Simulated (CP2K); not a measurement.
# C3H5N (SMILES C1=CNC1) at RM1

What is the vertical singlet–triplet gap of C3H5N at RM1? 

The calculation is run with CP2K 2026.2.

4 further runs of the same task are left out: 4 set aside as unsound or not needed.

## 1. The system as given

C3H5N: 9 atoms, total charge 0, spin state singlet. SMILES: `C1=CNC1`. The shape is that of a GFN2-xTB optimisation.

Bond lengths: C1–C2 1.339 Å, C2–N3 1.406 Å, C1–C4 1.507 Å, N3–C4 1.479 Å, C1–H5 1.069 Å, C2–H6 1.074 Å, N3–H7 1.013 Å, C4–H8 1.090 Å, C4–H9 1.090 Å. Some angles: C1–C2–N3 96.0°, C2–C1–C4 89.4°, C2–N3–C4 88.0°, C1–C4–N3 86.3°, C1–C2–H6 137.4°, N3–C2–H6 126.4°, C2–C1–H5 136.9°, C4–C1–H5 133.5°, C2–N3–H7 120.3°, C4–N3–H7 119.3°.

## 2. Energy and gradient at RM1

Input file gas.inp:

```
&FORCE_EVAL
 METHOD QS
 &DFT
  CHARGE 0
  MULTIPLICITY 1
  &QS
   METHOD RM1
   EPS_DEFAULT 1.0E-10
   &SE
    &COULOMB
     CUTOFF [angstrom] 50
     RC_RANGE [angstrom] 0
    &END COULOMB
    &EXCHANGE
     CUTOFF [angstrom] 50
     RC_RANGE [angstrom] 0
    &END EXCHANGE
   &END SE
  &END QS
  &POISSON
   PERIODIC NONE
   POISSON_SOLVER ANALYTIC
  &END POISSON
  &SCF
   SCF_GUESS ATOMIC
   EPS_SCF 1.0E-06
   MAX_SCF 50
   &OT ON
    MINIMIZER CG
    PRECONDITIONER FULL_SINGLE_INVERSE
   &END OT
   &OUTER_SCF
    EPS_SCF 1.0E-06
    MAX_SCF 8
   &END OUTER_SCF
  &END SCF
  &PRINT
   &MOMENTS
    PERIODIC F
    REFERENCE COM
    MAX_MOMENT 1
   &END MOMENTS
   &MO_CUBES
    NLUMO 3
    NHOMO -1
    WRITE_CUBE F
   &END MO_CUBES
   &HIRSHFELD OFF
   &END HIRSHFELD
  &END PRINT
 &END DFT
 &SUBSYS
  &CELL
   ABC [angstrom] 11 10.8 9.8
   PERIODIC NONE
  &END CELL
  &COORD
   C      4.796705     6.085340     4.579170
   C      6.100035     6.093350     4.272590
   N      6.269275     4.697730     4.309270
   C      4.867295     4.592500     4.769170
   H      3.993865     6.790890     4.591190
   H      6.844315     6.819520     4.003080
   H      7.006135     4.286980     4.869320
   H      4.256585     3.980480     4.105160
   H      4.761845     4.244940     5.796920
  &END COORD
 &END SUBSYS
 &PRINT
  &FORCES ON
  &END FORCES
 &END PRINT
&END FORCE_EVAL

&GLOBAL
 PROJECT gas
 RUN_TYPE ENERGY_FORCE
 PRINT_LEVEL MEDIUM
&END GLOBAL
```

Command:

```console
OMP_NUM_THREADS=1 cp2k.psmp -i gas.inp > gas.out 2>&1
```

What it wrote:

```text
CP2K| version string:                                       CP2K version 2026.2
[...]
 GLOBAL| Method name                                                        CP2K
[...]
 GLOBAL| Run type                                                   ENERGY_FORCE
[...]
                             - Atoms:                                          9
[...]
                             - Spherical basis functions:                     21
[...]
 Number of electrons:                                                         22
[...]
     1 OT CG       0.80E-01    0.0     0.37519444       -19.2915397327 -1.93E+01
[...]
     9 OT CG       0.27E+00    0.0     0.00000092       -24.0542987269 -1.19E-10
  *** SCF run converged in     9 steps ***
  Core-core repulsion energy [eV]:                           1446.92067870250571
  Core Hamiltonian energy [eV]:                             -1029.25626729543524
  Two-electron integral energy [eV]:                        -2144.43033492754603
  Electronic energy [eV]:                                   -2101.47143475920802
  Total energy [eV]:                                         -654.55075605670265
  Atomic reference energy [eV]:                               656.92145880519081
  Heat of formation [kcal/mol]:                                54.66970845819808
[...]
 SE_DIPOLE| Moment [Debye]         -0.26317246      -0.06808839      -1.22838074
 SE_DIPOLE| Derivative [a.u.]       0.00000000       0.00000000       0.00000000
 *** WARNING in qs_scf_post_se.F:140 :: Printing of MO cube files not ***
 *** implemented for Semi-Empirical method.                           ***
 ENERGY| Total FORCE_EVAL ( QS ) energy [hartree]            -24.054298726879630
 FORCES| Atomic forces [hartree/bohr]
 FORCES|   Atom     x               y               z               |f|
 FORCES|      1 -2.53337937E-02  1.33799785E-02  2.08665478E-03   2.87259300E-02
 FORCES|      2  3.34878806E-02  4.59012215E-02 -1.02063950E-02   5.77280761E-02
 FORCES|      3  3.10314924E-02 -3.15476139E-02 -1.39628677E-02   4.64022320E-02
 FORCES|      4 -3.03269648E-02 -2.01529123E-02  1.35889585E-02   3.88654662E-02
 FORCES|      5 -2.82879293E-03 -1.78416285E-04  9.17511846E-04   2.97921631E-03
 FORCES|      6  3.87960807E-03  6.15460867E-03 -1.44547133E-03   7.41754366E-03
 FORCES|      7  5.78220631E-03 -1.92763229E-03  2.30454404E-03   6.51617981E-03
 FORCES|      8 -8.45628226E-03 -6.36033795E-03 -3.84931802E-03   1.12596562E-02
 FORCES|      9 -7.23535356E-03 -5.26889585E-03  1.05663828E-02   1.38477453E-02
 FORCES| Sum    -8.60422844E-16  2.44249065E-15 -3.78169718E-16
 FORCES| Total atomic force                                       2.61707860E-15
[...]
```

It took 2 s on 1 thread of AMD EPYC 7R43 (Zen 3), shared host; peak memory 0.18 GiB.

## 3. The triplet at the same level

Input file mol.inp:

```
&FORCE_EVAL
   METHOD QUICKSTEP
   &DFT
      MULTIPLICITY 3
      LSD T
      &QS
         METHOD RM1
         EPS_DEFAULT 1.0E-10
         &SE
            &COULOMB
               CUTOFF [angstrom] 50
               RC_RANGE [angstrom] 0
            &END COULOMB
            &EXCHANGE
               CUTOFF [angstrom] 50
               RC_RANGE [angstrom] 0
            &END EXCHANGE
         &END SE
      &END QS
      &POISSON
         PERIODIC NONE
         POISSON_SOLVER ANALYTIC
      &END POISSON
      &SCF
         SCF_GUESS ATOMIC
         EPS_SCF 1.0E-06
         MAX_SCF 40
         &OT
            MINIMIZER DIIS
            PRECONDITIONER FULL_ALL
         &END OT
         &OUTER_SCF
            EPS_SCF 1.0E-06
            MAX_SCF 10
         &END OUTER_SCF
      &END SCF
      &PRINT
         &MOMENTS
            PERIODIC F
            REFERENCE COM
            MAX_MOMENT 1
         &END MOMENTS
         &MO_CUBES
            NLUMO 3
            NHOMO -1
            WRITE_CUBE F
         &END MO_CUBES
         &HIRSHFELD OFF
         &END HIRSHFELD
      &END PRINT
   &END DFT
   &SUBSYS
      &CELL
         ABC 11 10.8 9.8
         PERIODIC NONE
      &END CELL
      &COORD
         C      4.796705     6.085340     4.579170
         C      6.100035     6.093350     4.272590
         N      6.269275     4.697730     4.309270
         C      4.867295     4.592500     4.769170
         H      3.993865     6.790890     4.591190
         H      6.844315     6.819520     4.003080
         H      7.006135     4.286980     4.869320
         H      4.256585     3.980480     4.105160
         H      4.761845     4.244940     5.796920
      &END COORD
   &END SUBSYS
   &PRINT
      &FORCES ON
      &END FORCES
   &END PRINT
&END FORCE_EVAL

&GLOBAL
   PROJECT mol
   RUN_TYPE ENERGY_FORCE
   PRINT_LEVEL MEDIUM
&END GLOBAL
```

Command:

```console
OMP_NUM_THREADS=1 cp2k.psmp -i mol.inp > mol.out 2>&1
```

What it wrote:

```text
CP2K| version string:                                       CP2K version 2026.2
[...]
 GLOBAL| Method name                                                        CP2K
[...]
 GLOBAL| Run type                                                   ENERGY_FORCE
[...]
                             - Atoms:                                          9
[...]
                             - Spherical basis functions:                     21
[...]
 Number of electrons:                                                         12
[...]
     1 OT DIIS     0.15E+00    0.0     0.18060715       -19.3210048690 -1.93E+01
[...]
     7 OT DIIS     0.15E+00    0.0     0.00000042       -23.9880466494 -3.58E-10
  *** SCF run converged in     7 steps ***
  Core-core repulsion energy [eV]:                           1446.92067870250571
  Core Hamiltonian energy [eV]:                             -1024.38040311545433
  Two-electron integral energy [eV]:                        -2150.57644186572543
  Electronic energy [eV]:                                   -2099.66862404831727
  Total energy [eV]:                                         -652.74794534581156
  Atomic reference energy [eV]:                               656.92145880519081
  Heat of formation [kcal/mol]:                                96.24351438244719
[...]
 SE_DIPOLE| Moment [Debye]          0.06543422       0.60595452      -1.21244288
 SE_DIPOLE| Derivative [a.u.]       0.00000000       0.00000000       0.00000000
 *** WARNING in qs_scf_post_se.F:140 :: Printing of MO cube files not ***
 *** implemented for Semi-Empirical method.                           ***
 ENERGY| Total FORCE_EVAL ( QS ) energy [hartree]            -23.988046649447661
 FORCES| Atomic forces [hartree/bohr]
 FORCES|   Atom     x               y               z               |f|
 FORCES|      1 -1.53589261E-01  1.97773479E-03  3.17601776E-02   1.56851144E-01
 FORCES|      2  1.76723711E-01  2.02824779E-02 -4.75106267E-02   1.84119278E-01
 FORCES|      3  1.96346680E-02  1.07253201E-02  4.38518020E-04   2.23773317E-02
 FORCES|      4 -3.26455659E-02 -2.08453643E-02  1.01778193E-02   4.00480985E-02
 FORCES|      5 -2.72126983E-03  9.37097531E-04  3.01743661E-03   4.16993824E-03
 FORCES|      6  2.29049577E-03  4.71158270E-03 -1.28146307E-03   5.39328564E-03
 FORCES|      7  8.08297867E-03 -4.88696215E-03 -3.78701950E-03   1.01763677E-02
 FORCES|      8 -8.38728717E-03 -7.43879294E-03 -4.10827597E-03   1.19398559E-02
 FORCES|      9 -9.38846906E-03 -5.46309349E-03  1.12934337E-02   1.56694092E-02
 FORCES| Sum    -7.77156117E-16  1.22124533E-15  1.66533454E-16
 FORCES| Total atomic force                                       1.45710163E-15
[...]
```

Run time: 2.2 s. Hardware: 1 thread of AMD EPYC 7R43 (Zen 3), shared host; peak memory 0.18 GiB.

## 4. Outcome

Level: RM1.

| quantity | value |
| --- | --- |
| singlet: total energy | -24.05430 Eh |
| singlet: dipole moment | 1.26 D |
| singlet: heat of formation at this unrelaxed shape | 54.7 kcal/mol |
| singlet: largest force on an atom | 2.968 eV/Å |
| triplet: total energy | -23.98805 Eh |
| triplet: dipole moment | 1.36 D |
| triplet: heat of formation at this unrelaxed shape | 96.2 kcal/mol |
| triplet: largest force on an atom | 9.468 eV/Å |
| vertical energy of the triplet above the singlet | 1.803 eV |

What this shows: At this shape the triplet lies 1.80 eV (174 kJ/mol) above the singlet. The largest force (singlet) is 2.97 eV/Å: the shape isn't a stationary point for this species at this level.
